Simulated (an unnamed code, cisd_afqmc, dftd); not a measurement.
System: C3H6O, charge 0, singlet. C3H6O (propan-2-one, SMILES CC(C)=O).
B3LYP-D3(BJ)/def2-TZVP minimum from the unnamed code:
```xyz
10

O      0.0064     0.0008     1.3943
C      0.0009     0.0001     0.1856
C     -0.0052     1.2854    -0.6124
C     -0.0004    -1.2861    -0.6109
H      0.0027     2.1413     0.0581
H     -0.0022    -2.1412     0.0607
H     -0.8899     1.3263    -1.2530
H      0.8653     1.3241    -1.2721
H      0.8783    -1.3278    -1.2596
H     -0.8769    -1.3256    -1.2626
```

Quantity: atomisation energy (electronic, to ground-state atoms), in kJ/mol. Open shells are spin-unrestricted; no spin-orbit coupling. Cores are frozen in correlated methods. Rows without X2C or -DK are non-relativistic. AFQMC/CISD: phaseless, guided by CISD from CCSD amplitudes; bars are statistical, one sigma. Outlying blocks are dropped, and bars are widened where a walk drifts. Over all cases where full CI ran beside it in this data, AFQMC minus full CI had a median of +0.1 mEh and passed +0.4 mEh in a tenth of the cases. CBS(X,Y): correlation extrapolated as X^-3, Hartree-Fock from the larger set. A bracket is a step between two methods taken in the basis named. Functionals run without relativity, which enters their misses. Double hybrids freeze cores in their MP2 part. '+ core + X2C': CCSD(T) terms for core correlation (cc-pwCVTZ) and scalar relativity (cc-pVTZ-DK). For partners of very few electrons the exact lower level stands in for a higher one.

| level | program | atomisation energy (kJ/mol) | difference against the last row |
|---|---|---|---|
| HF/cc-pVTZ | unnamed code | 3016.1 | -1086.0 |
| r2SCAN-D4/def2-TZVPD | unnamed code + dftd4 | 4103.0 | 0.9 |
| r2SCAN/def2-TZVPD | unnamed code | 4099.6 | -2.5 |
| PBE0-D4/def2-TZVPD | unnamed code + dftd4 | 4113.1 | 11.0 |
| CAM-B3LYP-D3(BJ)/def2-TZVPD | unnamed code + dftd3 | 4109.8 | 7.7 |
| B2PLYP/def2-TZVPD | unnamed code | 4048.6 | -53.5 |
| B2GP-PLYP-D4/def2-TZVPD | unnamed code + dftd4 | 4042.8 | -59.3 |
| MP2/cc-pVQZ | unnamed code | 4116.8 | 14.7 |
| MP2/CBS(cc-pVTZ,cc-pVQZ) | unnamed code | 4155.6 | 53.5 |
| CCSD(T)/cc-pVQZ | unnamed code | 4050.0 | -52.1 |
| CCSD(T)/CBS(cc-pVTZ,cc-pVQZ) + core + X2C | unnamed code | 4098.9 | -3.2 |
| AFQMC/CISD/cc-pVTZ | cisd_afqmc | 3996.4 ± 1.2 | -105.7 |
| CCSD(T)/CBS(cc-pVTZ,cc-pVQZ) + [AFQMC/CISD - CCSD(T)]/cc-pVTZ + core + X2C | unnamed code + cisd_afqmc | 4101.0 ± 1.2 | -1.1 |
| CCSD(T)/CBS(cc-pVTZ,cc-pVQZ) + [CCSDT(Q) - CCSD(T)]/cc-pVDZ + core + X2C | unnamed code | 4102.1 | 0.0 |
